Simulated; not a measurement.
The input, for the program:

```yaml
crystal:
  periodic: [false, false, false]
  atoms:
    - {symbol: Si, position_ang: [0.000000, 0.075483, 1.521491]}
    - {symbol: Ge, position_ang: [0.000000, -0.005536, -0.643615]}
    - {symbol: H, position_ang: [0.000000, -0.399055, 3.314767]}
    - {symbol: H, position_ang: [0.000000, -1.305225, 0.673897]}
basis:
  gaussian: {orbitals: cc-pVTZ-DK}
correlation: {active_space: {ras: {orbitals: [5, 0, 81], electrons: 10, max_holes: 2, max_particles: 2}, fixed_orbitals: true}}
symmetry: c1
output: {forces: true}
```

```sh
$ dft run in.yaml --threads 1 --pin off --events-out ev --progress --plain --max-ram 2393MiB
```

(1) One thing in this input was set wrong on purpose, beside settings that are merely unusual. What is the gravest fault, and what does the program do?

## Answers

(1) Unknown input key. How the run ends: refused.
```
Error: YAML parse error: error: line 11 column 1: unknown field `symmetry`, expected one of crystal, accuracy, basis, kpoints, hamiltonian, magnetization, projection, total_charge, correlation, batch, efield, external_charges, scf, relax, neb, saddle, md, ramp, phonons, dielectric, real_time, elastic, magnetic_configurations, gw, evaluate, workflow, output, checkpoint, execution
  --> <input>:11:1
   |
 9 |   gaussian: {orbitals: cc-pVTZ-DK}
10 | correlation: {active_space: {ras: {orbitals: [5, 0, 81], electron…
11 | symmetry: c1
   | ^ unknown field `symmetry`, expected one of crystal, accuracy, basis, kpoints, hamiltonian, magnetization, projection, total_charge, correlation, batch, efield, external_charges, scf, relax, neb, saddle, md, ramp, phonons, dielectric, real_time, elastic, magnetic_configurations, gw, evaluate, workflow, output, checkpoint, execution
12 | output: {forces: true}
   |
```

Run time: the run behind this (4 atoms in its input) lasted 0.03 s of wall time on one thread of Arm Neoverse V1. The host was shared with other jobs. The program was a development build.
